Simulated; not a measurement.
Input file for the program: R-MP2/aug-cc-pVTZ on H2O (SMILES O).

Input:
```yaml
crystal:
  periodic: [false, false, false]
  atoms:
    - {symbol: O, position_ang: [0.94141999, 0.08063314, 2.47672263]}
    - {symbol: H, position_ang: [0.57033749, -0.79574738, 2.65206878]}
    - {symbol: H, position_ang: [0.30577096, 0.73560710, 2.79757694]}
basis:
  gaussian:
    orbitals: aug-cc-pVTZ
magnetization: {spin_polarized: false}
correlation: {method: mp2, electrons: outside_noble_gas}
scf: {lower_state_search: off}
```

It printed:

```
WARN dft: RAYON_NUM_THREADS=1 ignored (pool sized by the plan → 1); use --threads N
Functional definition: HF
these checks for a lower state are left out or cut short: stability, starts, cluster_reference, orbital_swaps, neighbouring_geometries, increment
integrals: 0.03 GiB planned
531 factors; integrals over basis functions are off by at most 9.9e-4 eV
mean field: 0.10 GiB planned
mean field evaluation 1: about -2067.8107 eV, gradient 3.4e1 eV
mean field evaluation 2: about -2067.8106 eV, gradient 3.4e1 eV
mean field evaluation 4: about -2069.6801 eV, gradient 1.4e0 eV
mean field evaluation 8: about -2069.6880 eV, gradient 4.5e-5 eV
mean field -2069.68798146 eV, -76.0596304339 hartree, gradient 2.5e-6 eV, S^2 0.000000; 0 other end points of the search recorded, 0 dependent functions left out
1 core orbitals not correlated
reference -2069.68798146 eV, -76.0596304339 hartree; 4, 4 occupied and 87, 87 virtual orbitals, 531 factors
second order -7.31903884 eV of doubles, -0.00000000 eV of singles
Total energy: -2077.00702031 eV, -76.3286001503 hartree
Checks for a lower state left out: stability, starts, cluster_reference, orbital_swaps, neighbouring_geometries, increment
```

The run converged.

Cost: about 0.7 core-seconds (a rough figure).
